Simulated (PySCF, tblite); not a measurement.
# C2H6NO2+, an ion with solvent molecules: motion, NMR shifts and spin-spin couplings, part 2 of 4

tblite 0.8.0 and PySCF 2.14.0. Atoms count from 0, parts from 1. Earlier steps stand in the parts before.

## 7. Indirect couplings: B3LYP/pcJ-1

Job settings and geometry (Å):

```
{"job": {"kind": "j", "xc": "B3LYP", "basis": "pcJ-1", "nuclei": 4, "iso": false}, "charge": 1, "multiplicity": 1, "parts": [{"atoms": "0-7", "charge": 1, "multiplicity": 1}, {"atoms": "8-10", "charge": 0, "multiplicity": 1}]}
C     -0.666490     0.005570    -0.050470
N      0.801490     0.117860     0.102490
H     -0.903220    -0.513790    -0.975310
H     -1.100770    -0.544870     0.781660
H     -1.111580     0.996430    -0.085060
H      1.219960    -0.816120     0.144840
H      1.245490     0.662450    -0.727360
H      1.024770     0.606360     0.974690
O      1.858080     1.343720    -1.755330
C      2.360040     1.925170    -2.628430
O      2.847470     2.489640    -3.475580
```

With the program's defaults for keys left out, this is: B3LYP/pcJ-1 indirect spin-spin coupling, non-relativistic, gas phase.

The program printed:

```text
coarse grid: 9128 points
cycle   1  E = -284.6264683494  dE =  1.035e+00  |g| = 8.793e-01  |ddm| = 2.474e+00
cycle   2  E = -284.3154423689  dE =  3.110e-01  |g| = 1.627e+00  |ddm| = 1.085e+00
cycle   3  E = -284.7494978567  dE = -4.341e-01  |g| = 2.761e-01  |ddm| = 7.391e-01
cycle   4  E = -284.7607756598  dE = -1.128e-02  |g| = 1.094e-01  |ddm| = 1.713e-01
cycle   5  E = -284.7628582938  dE = -2.083e-03  |g| = 1.420e-02  |ddm| = 5.511e-02
cycle   6  E = -284.7628998191  dE = -4.153e-05  |g| = 3.814e-03  |ddm| = 1.007e-02
cycle   7  E = -284.7629028061  dE = -2.987e-06  |g| = 7.164e-04  |ddm| = 2.259e-03
final grid: 88056 points
cycle   8  E = -284.8185294950  dE = -1.297e-04  |g| = 7.532e-03  |ddm| = 1.404e-02
cycle   9  E = -284.8185157565  dE =  1.374e-05  |g| = 1.144e-02  |ddm| = 8.721e-03
cycle  10  E = -284.8185385156  dE = -2.276e-05  |g| = 2.681e-03  |ddm| = 5.791e-03
cycle  11  E = -284.8185396919  dE = -1.176e-06  |g| = 8.805e-04  |ddm| = 1.577e-03
cycle  12  E = -284.8185398039  dE = -1.119e-07  |g| = 3.638e-04  |ddm| = 4.983e-04
cycle  13  E = -284.8185398276  dE = -2.370e-08  |g| = 2.849e-05  |ddm| = 1.734e-04
cycle  14  E = -284.8185398277  dE = -1.110e-10  |g| = 1.351e-05  |ddm| = 1.839e-05
converged SCF energy = -284.8185398277

Indirect spin-spin couplings (Hz)
  i      j    bonds     total        FC       PSO       DSO        SD
  0 C    1 N    1     -5.411    -3.666    -0.684    -0.060    -1.001
  0 C    2 H    1    150.713   149.464     0.457     0.560     0.232
  0 C    3 H    1    152.879   151.657     0.446     0.540     0.236
  0 C    4 H    1    150.714   149.465     0.457     0.560     0.232
  0 C    5 H    2     -3.337    -3.507     0.639    -0.476     0.008
  0 C    6 H    2     -2.941    -3.022     0.368    -0.237    -0.050
  0 C    7 H    2     -3.335    -3.506     0.639    -0.476     0.008
  0 C    8 O   99      0.869     0.885    -0.011    -0.007     0.002
  0 C    9 C   99     -0.232    -0.244     0.057    -0.044    -0.002
  1 N    2 H    2     -0.742    -0.631    -0.248     0.118     0.020
  1 N    3 H    2      0.471     0.532    -0.229     0.136     0.032
  1 N    4 H    2     -0.735    -0.624    -0.249     0.118     0.020
  1 N    5 H    1    -76.771   -74.705    -1.845    -0.231     0.011
  1 N    6 H    1    -73.266   -72.392    -0.445    -0.384    -0.044
  1 N    7 H    1    -76.796   -74.730    -1.845    -0.231     0.010
  1 N    8 O   99     22.901    22.970    -0.156     0.018     0.068
  1 N    9 C   99     -5.374    -5.234    -0.105     0.026    -0.061
  2 H    6 H    3      2.890     2.970     0.125    -0.205         -
  3 H    6 H    3     14.506    14.488     3.036    -3.018         -
  3 H    8 O   99     -2.091    -2.083    -0.121     0.124    -0.011
  4 H    6 H    3      2.799     2.881     0.143    -0.224         -
  5 H    6 H    2    -11.860   -11.922     3.115    -3.053         -
  5 H    8 O   99      2.477     2.504     0.009     0.015    -0.052
  6 H    7 H    2    -11.831   -11.893     3.120    -3.058         -
  6 H    8 O   99     17.354    16.992     1.685    -0.919    -0.404
  6 H    9 C   99     -3.554    -4.981     2.062    -0.636         -
  6 H   10 O   99     -1.357     0.312    -1.929     0.260         -
  7 H    8 O   99      2.466     2.494     0.008     0.016    -0.052
  8 O    9 C    1     -0.794    -4.723     5.459    -0.104    -1.426
  8 O   10 O    2      2.475    -7.074     3.636    -0.090     6.003
```

Run time: 22 s. Hardware: 1 thread of AMD EPYC 7R43, shared host; peak memory 0.78 GiB.

In short: J(C0,H3) 152.9 Hz, J(C0,H2) 150.7 Hz, J(N1,H5) -76.8 Hz (means over like pairs).

## 8. Nuclear shieldings: PBE0/pcSseg-1

Job settings and geometry (Å):

```
{"job": {"kind": "nmr", "xc": "PBE0", "basis": "pcSseg-1", "pop": false, "iso": false}, "charge": 1, "multiplicity": 1, "parts": [{"atoms": "0-7", "charge": 1, "multiplicity": 1}, {"atoms": "8-10", "charge": 0, "multiplicity": 1}]}
C     -0.635640     0.026660    -0.079500
N      0.831570     0.134610     0.079920
H     -0.864880    -0.496710    -1.004670
H     -1.082250    -0.520490     0.748290
H     -1.073430     1.021430    -0.113700
H      1.238650    -0.801580     0.132450
H      1.304920     0.723020    -0.816870
H      1.044980     0.611840     0.958340
O      1.764150     1.307590    -1.711920
C      2.294670     1.887520    -2.577890
O      2.808410     2.445660    -3.410510
```

Level: GIAO PBE0/pcSseg-1 NMR shielding, non-relativistic, gas phase.

The program printed:

```text
coarse grid: 9128 points
cycle   1  E = -284.2685113739  dE =  1.137e+00  |g| = 7.878e-01  |ddm| = 2.704e+00
cycle   2  E = -284.0232616846  dE =  2.452e-01  |g| = 1.443e+00  |ddm| = 9.937e-01
cycle   3  E = -284.3742923639  dE = -3.510e-01  |g| = 2.514e-01  |ddm| = 6.710e-01
cycle   4  E = -284.3845199773  dE = -1.023e-02  |g| = 7.628e-02  |ddm| = 1.477e-01
cycle   5  E = -284.3855711378  dE = -1.051e-03  |g| = 9.163e-03  |ddm| = 3.958e-02
cycle   6  E = -284.3855877683  dE = -1.663e-05  |g| = 3.092e-03  |ddm| = 7.280e-03
cycle   7  E = -284.3855899264  dE = -2.158e-06  |g| = 3.640e-04  |ddm| = 1.969e-03
final grid: 88056 points
cycle   8  E = -284.4342179172  dE = -1.977e-05  |g| = 1.328e-02  |ddm| = 1.784e-02
cycle   9  E = -284.4341762372  dE =  4.168e-05  |g| = 2.061e-02  |ddm| = 1.483e-02
cycle  10  E = -284.4342477111  dE = -7.147e-05  |g| = 2.449e-03  |ddm| = 9.167e-03
cycle  11  E = -284.4342487864  dE = -1.075e-06  |g| = 6.079e-04  |ddm| = 1.348e-03
cycle  12  E = -284.4342488514  dE = -6.507e-08  |g| = 1.535e-04  |ddm| = 3.616e-04
cycle  13  E = -284.4342488559  dE = -4.426e-09  |g| = 3.278e-05  |ddm| = 8.999e-05
cycle  14  E = -284.4342488561  dE = -1.876e-10  |g| = 9.789e-06  |ddm| = 2.090e-05
converged SCF energy = -284.4342488561

GIAO shielding tensors (ppm)
atom      isotropic    diamagn.    paramagn.     s11        s22        s33       span
  0 C      158.444     246.918     -88.474    141.946    143.994    189.391     47.445
  1 N      220.304     318.135     -97.832    211.393    224.170    225.348     13.955
  2 H       28.759      28.661       0.098     24.610     26.789     34.878     10.268
  3 H       28.400      28.506      -0.107     23.857     25.951     35.391     11.535
  4 H       28.758      28.556       0.203     24.613     26.781     34.882     10.269
  5 H       28.496      29.468      -0.972     22.217     25.062     38.209     15.992
  6 H       13.666      17.371      -3.705     -5.197     -3.622     49.816     55.012
  7 H       28.495      29.294      -0.799     22.215     25.060     38.208     15.993
  8 O      251.914     395.070    -143.156    165.675    170.253    419.813    254.139
  9 C       65.064     260.507    -195.443    -45.954    -45.093    286.238    332.191
 10 O      180.230     395.242    -215.012     63.190     64.650    412.850    349.661
```

Wall time 9.2 s (1 thread of AMD EPYC 7R43, shared host); peak memory 0.54 GiB.

In short: δ C9 121.9, C0 28.5, N1 47.4, O10 155.8, H6 18.05, H3 3.32 ppm.

## 9. Indirect couplings: B3LYP/pcJ-1

The job, as its differences from that of step 8:

```diff
@@ -1,2 +1,2 @@
-{"job": {"kind": "nmr", "xc": "PBE0", "basis": "pcSseg-1", "pop": false, "iso": false}, "charge": 1, "multiplicity": 1, "parts": [{"atoms": "0-7", "charge": 1, "multiplicity": 1}, {"atoms": "8-10", "charge": 0, "multiplicity": 1}]}
+{"job": {"kind": "j", "xc": "B3LYP", "basis": "pcJ-1", "nuclei": 4, "iso": false}, "charge": 1, "multiplicity": 1, "parts": [{"atoms": "0-7", "charge": 1, "multiplicity": 1}, {"atoms": "8-10", "charge": 0, "multiplicity": 1}]}
 C     -0.635640     0.026660    -0.079500
```

With the program's defaults for keys left out, this is: B3LYP/pcJ-1 indirect spin-spin coupling, non-relativistic, gas phase.

The program printed:

```text
coarse grid: 9128 points
cycle   1  E = -284.6012169719  dE =  1.097e+00  |g| = 8.703e-01  |ddm| = 2.491e+00
cycle   2  E = -284.2558958679  dE =  3.453e-01  |g| = 1.677e+00  |ddm| = 1.102e+00
cycle   3  E = -284.7189039076  dE = -4.630e-01  |g| = 3.172e-01  |ddm| = 7.773e-01
cycle   4  E = -284.7346740906  dE = -1.577e-02  |g| = 1.027e-01  |ddm| = 1.862e-01
cycle   5  E = -284.7364980088  dE = -1.824e-03  |g| = 1.519e-02  |ddm| = 5.207e-02
cycle   6  E = -284.7365451856  dE = -4.718e-05  |g| = 4.029e-03  |ddm| = 1.070e-02
cycle   7  E = -284.7365486681  dE = -3.483e-06  |g| = 6.711e-04  |ddm| = 2.586e-03
final grid: 88056 points
cycle   8  E = -284.7943534552  dE = -1.315e-04  |g| = 8.143e-03  |ddm| = 1.487e-02
cycle   9  E = -284.7943393942  dE =  1.406e-05  |g| = 1.198e-02  |ddm| = 9.197e-03
cycle  10  E = -284.7943640497  dE = -2.466e-05  |g| = 2.129e-03  |ddm| = 5.834e-03
cycle  11  E = -284.7943646690  dE = -6.193e-07  |g| = 1.046e-03  |ddm| = 1.364e-03
cycle  12  E = -284.7943648372  dE = -1.682e-07  |g| = 3.807e-04  |ddm| = 5.951e-04
cycle  13  E = -284.7943648644  dE = -2.724e-08  |g| = 3.484e-05  |ddm| = 1.912e-04
cycle  14  E = -284.7943648646  dE = -1.761e-10  |g| = 1.414e-05  |ddm| = 2.254e-05
converged SCF energy = -284.7943648646

Indirect spin-spin couplings (Hz)
  i      j    bonds     total        FC       PSO       DSO        SD
  0 C    1 N    1     -5.135    -3.388    -0.685    -0.061    -1.000
  0 C    2 H    1    149.027   147.726     0.504     0.577     0.221
  0 C    3 H    1    151.701   150.439     0.477     0.551     0.233
  0 C    4 H    1    149.029   147.728     0.504     0.576     0.221
  0 C    5 H    2     -3.384    -3.568     0.630    -0.461     0.016
  0 C    6 H    2     -2.474    -2.510     0.145    -0.034    -0.075
  0 C    7 H    2     -3.383    -3.567     0.630    -0.461     0.016
  0 C    8 O    3      1.554     1.571    -0.011    -0.007     0.001
  0 C    9 C    4     -0.449    -0.461     0.062    -0.049    -0.001
  1 N    2 H    2     -1.105    -0.976    -0.258     0.111     0.017
  1 N    3 H    2      0.783     0.844    -0.235     0.138     0.036
  1 N    4 H    2     -1.100    -0.971    -0.258     0.111     0.017
  1 N    5 H    1    -74.588   -72.310    -2.018    -0.242    -0.018
  1 N    6 H    1    -55.764   -55.343     0.178    -0.515    -0.085
  1 N    7 H    1    -74.608   -72.330    -2.018    -0.242    -0.018
  1 N    8 O    2     34.844    34.928    -0.162     0.019     0.058
  1 N    9 C    3     -8.681    -8.477    -0.151     0.028    -0.082
  1 N   10 O    4      0.245     0.110     0.111    -0.016     0.040
  2 H    6 H    3      2.426     2.471    -0.342     0.297         -
  2 H    8 O    4     -0.250    -0.238     0.062    -0.063    -0.010
  3 H    6 H    3     11.889    11.841     2.475    -2.428         -
  3 H    8 O    4     -2.913    -2.910    -0.131     0.139    -0.010
  4 H    6 H    3      2.393     2.439    -0.334     0.288         -
  4 H    8 O    4     -0.243    -0.232     0.061    -0.062    -0.010
  5 H    6 H    2     -8.346    -8.433     1.971    -1.884         -
  5 H    8 O    3      3.554     3.580    -0.005     0.041    -0.063
  6 H    7 H    2     -8.326    -8.413     1.975    -1.888         -
  6 H    8 O    1    -10.646   -10.640     1.564    -1.018    -0.552
  6 H    9 C    2      0.832    -1.389     3.279    -1.058         -
  6 H   10 O    3     -1.949     0.792    -3.111     0.371         -
  7 H    8 O    3      3.540     3.566    -0.005     0.042    -0.063
  8 O    9 C    1     -2.141    -6.325     5.436    -0.114    -1.138
  8 O   10 O    2      1.648    -7.626     3.517    -0.088     5.845
```

Wall time 22 s (1 thread of AMD EPYC 7R43, shared host); peak memory 0.78 GiB.

In short: J(C0,H3) 151.7 Hz, J(C0,H2) 149.0 Hz, J(N1,H5) -74.6 Hz (means over like pairs).

## 10. Shielding tensors: PBE0/pcSseg-1

Job settings and geometry (Å):

```
{"job": {"kind": "nmr", "xc": "PBE0", "basis": "pcSseg-1", "pop": false, "iso": false}, "charge": 1, "multiplicity": 1, "parts": [{"atoms": "0-7", "charge": 1, "multiplicity": 1}, {"atoms": "8-10", "charge": 0, "multiplicity": 1}]}
C     -0.612070     0.001880    -0.030640
N      0.853100     0.187770    -0.007330
H     -0.888980    -0.545510    -0.928840
H     -0.973400    -0.552320     0.835400
H     -1.096100     0.975870    -0.041690
H      1.302120    -0.726070     0.031400
H      1.198160     0.901680    -1.158290
H      1.110820     0.680650     0.846390
O      1.392620     1.387610    -1.951110
C      2.287610     1.870190    -2.549170
O      3.148220     2.326700    -3.111210
```

Level: GIAO PBE0/pcSseg-1 NMR shielding, non-relativistic, gas phase.

The program printed:

```text
coarse grid: 9128 points
cycle   1  E = -284.2141204408  dE =  1.221e+00  |g| = 8.051e-01  |ddm| = 2.734e+00
cycle   2  E = -283.9169303750  dE =  2.972e-01  |g| = 1.551e+00  |ddm| = 1.066e+00
cycle   3  E = -284.3261649428  dE = -4.092e-01  |g| = 2.834e-01  |ddm| = 7.319e-01
cycle   4  E = -284.3397070287  dE = -1.354e-02  |g| = 7.610e-02  |ddm| = 1.656e-01
cycle   5  E = -284.3407392363  dE = -1.032e-03  |g| = 1.163e-02  |ddm| = 3.918e-02
cycle   6  E = -284.3407639210  dE = -2.468e-05  |g| = 3.643e-03  |ddm| = 8.784e-03
cycle   7  E = -284.3407668537  dE = -2.933e-06  |g| = 7.192e-04  |ddm| = 2.720e-03
final grid: 88056 points
cycle   8  E = -284.3886841345  dE = -1.709e-05  |g| = 1.255e-02  |ddm| = 1.886e-02
cycle   9  E = -284.3886305083  dE =  5.363e-05  |g| = 2.153e-02  |ddm| = 1.567e-02
cycle  10  E = -284.3887102743  dE = -7.977e-05  |g| = 3.555e-03  |ddm| = 1.032e-02
cycle  11  E = -284.3887126258  dE = -2.352e-06  |g| = 4.548e-04  |ddm| = 1.821e-03
cycle  12  E = -284.3887126582  dE = -3.238e-08  |g| = 1.529e-04  |ddm| = 2.893e-04
cycle  13  E = -284.3887126631  dE = -4.934e-09  |g| = 2.751e-05  |ddm| = 1.025e-04
cycle  14  E = -284.3887126633  dE = -1.180e-10  |g| = 1.284e-05  |ddm| = 2.119e-05
converged SCF energy = -284.3887126633

GIAO shielding tensors (ppm)
atom      isotropic    diamagn.    paramagn.     s11        s22        s33       span
  0 C      157.579     246.714     -89.135    139.579    144.421    188.736     49.157
  1 N      224.828     318.962     -94.134    216.252    223.288    234.943     18.691
  2 H       28.991      28.854       0.137     24.816     27.121     35.035     10.219
  3 H       28.351      28.719      -0.368     23.674     25.928     35.451     11.777
  4 H       28.991      28.774       0.217     24.819     27.117     35.036     10.217
  5 H       29.396      30.932      -1.535     23.054     26.155     38.979     15.925
  6 H       13.774      20.707      -6.932     -5.666     -5.292     52.281     57.947
  7 H       29.400      30.799      -1.399     23.069     26.158     38.974     15.905
  8 O      260.688     389.693    -129.006    180.931    182.839    418.293    237.362
  9 C       61.976     260.667    -198.691    -45.504    -43.090    274.522    320.025
 10 O      145.416     394.671    -249.255     10.616     39.271    386.361    375.745
```

It took 8.7 s on 1 thread of AMD EPYC 7R43, shared host; peak memory 0.54 GiB.

In short: δ C9 124.9, C0 29.3, N1 42.9, O10 190.7, H6 17.94, H3 3.37 ppm.

## 11. J couplings: B3LYP/pcJ-1

The job, as its differences from that of step 10:

```diff
@@ -1,2 +1,2 @@
-{"job": {"kind": "nmr", "xc": "PBE0", "basis": "pcSseg-1", "pop": false, "iso": false}, "charge": 1, "multiplicity": 1, "parts": [{"atoms": "0-7", "charge": 1, "multiplicity": 1}, {"atoms": "8-10", "charge": 0, "multiplicity": 1}]}
+{"job": {"kind": "j", "xc": "B3LYP", "basis": "pcJ-1", "nuclei": 4, "iso": false}, "charge": 1, "multiplicity": 1, "parts": [{"atoms": "0-7", "charge": 1, "multiplicity": 1}, {"atoms": "8-10", "charge": 0, "multiplicity": 1}]}
 C     -0.612070     0.001880    -0.030640
```

With the program's defaults for keys left out, this is: B3LYP/pcJ-1 indirect spin-spin coupling, non-relativistic, gas phase.

The program printed:

```text
coarse grid: 9128 points
cycle   1  E = -284.5470041330  dE =  1.182e+00  |g| = 8.887e-01  |ddm| = 2.516e+00
cycle   2  E = -284.1331656051  dE =  4.138e-01  |g| = 1.798e+00  |ddm| = 1.196e+00
cycle   3  E = -284.6708336502  dE = -5.377e-01  |g| = 3.567e-01  |ddm| = 8.513e-01
cycle   4  E = -284.6916609352  dE = -2.083e-02  |g| = 1.005e-01  |ddm| = 2.060e-01
cycle   5  E = -284.6933999982  dE = -1.739e-03  |g| = 1.649e-02  |ddm| = 5.094e-02
cycle   6  E = -284.6934528797  dE = -5.288e-05  |g| = 4.879e-03  |ddm| = 1.214e-02
cycle   7  E = -284.6934578428  dE = -4.963e-06  |g| = 1.001e-03  |ddm| = 3.430e-03
final grid: 88056 points
cycle   8  E = -284.7502049336  dE = -1.329e-04  |g| = 7.518e-03  |ddm| = 1.458e-02
cycle   9  E = -284.7501829382  dE =  2.200e-05  |g| = 1.320e-02  |ddm| = 9.838e-03
cycle  10  E = -284.7502134054  dE = -3.047e-05  |g| = 2.889e-03  |ddm| = 6.960e-03
cycle  11  E = -284.7502148455  dE = -1.440e-06  |g| = 7.888e-04  |ddm| = 1.719e-03
cycle  12  E = -284.7502149448  dE = -9.932e-08  |g| = 2.541e-04  |ddm| = 4.478e-04
cycle  13  E = -284.7502149564  dE = -1.153e-08  |g| = 3.470e-05  |ddm| = 1.277e-04
cycle  14  E = -284.7502149566  dE = -1.969e-10  |g| = 1.513e-05  |ddm| = 2.592e-05
converged SCF energy = -284.7502149566

Indirect spin-spin couplings (Hz)
  i      j    bonds     total        FC       PSO       DSO        SD
  0 C    1 N    1     -4.310    -2.628    -0.649    -0.060    -0.974
  0 C    6 H   99     -1.106    -1.219    -0.220     0.333         -
  0 C    8 O   99      2.041     2.041     0.010    -0.009    -0.001
  0 C    9 C   99     -0.451    -0.462     0.074    -0.059    -0.004
  1 N    2 H    2     -1.792    -1.642    -0.268     0.109     0.010
  1 N    3 H    2      1.097     1.158    -0.253     0.151     0.041
  1 N    4 H    2     -1.776    -1.626    -0.268     0.109     0.010
  1 N    5 H    1    -71.780   -69.151    -2.291    -0.243    -0.094
  1 N    6 H   99    -18.441   -18.373     0.791    -0.681    -0.178
  1 N    7 H    1    -71.766   -69.136    -2.293    -0.243    -0.094
  1 N    8 O   99     33.241    33.362    -0.145     0.017     0.008
  1 N    9 C   99     -5.633    -5.653    -0.079     0.018     0.081
  1 N   10 O   99      0.374     0.407     0.032    -0.014    -0.052
  2 H    6 H   99      1.321     1.284    -1.250     1.287         -
  2 H    9 C   99      0.164     0.090     0.228    -0.172     0.018
  3 H    6 H   99      5.957     5.890     1.449    -1.382         -
  3 H    8 O   99     -2.228    -2.228    -0.134     0.146    -0.011
  3 H    9 C   99      0.596     0.576     0.297    -0.284     0.007
  4 H    6 H   99      1.296     1.260    -1.241     1.276         -
  4 H    9 C   99      0.161     0.089     0.224    -0.169     0.017
  5 H    6 H   99     -1.874    -2.015     0.117     0.024         -
  5 H    8 O   99      2.474     2.511    -0.070     0.083    -0.050
  5 H    9 C   99     -0.174    -0.191     0.243    -0.207    -0.019
  6 H    7 H   99     -1.867    -2.008     0.116     0.025         -
  6 H    8 O    1   -112.401  -109.526    -1.101    -0.892    -0.882
  6 H    9 C    2     17.023    16.013     2.688    -1.469    -0.209
  6 H   10 O    3     -1.421     0.510    -2.441     0.510         -
  7 H    8 O   99      2.456     2.494    -0.072     0.084    -0.049
  7 H    9 C   99     -0.150    -0.169     0.238    -0.203    -0.016
  8 O    9 C    1    -10.872   -15.534     5.443    -0.123    -0.658
  8 O   10 O    2      0.201    -8.014     2.957    -0.086     5.344
  9 C   10 O    1      8.826    13.882     1.953    -0.055    -6.954
```

Wall time 21 s (1 thread of AMD EPYC 7R43, shared host); peak memory 0.79 GiB.

In short: J(H6,O8) -112.4 Hz, J(N1,H5) -71.8 Hz, J(H6,C9) 17.0 Hz (means over like pairs).

(Part 2 of 4 ends here.)
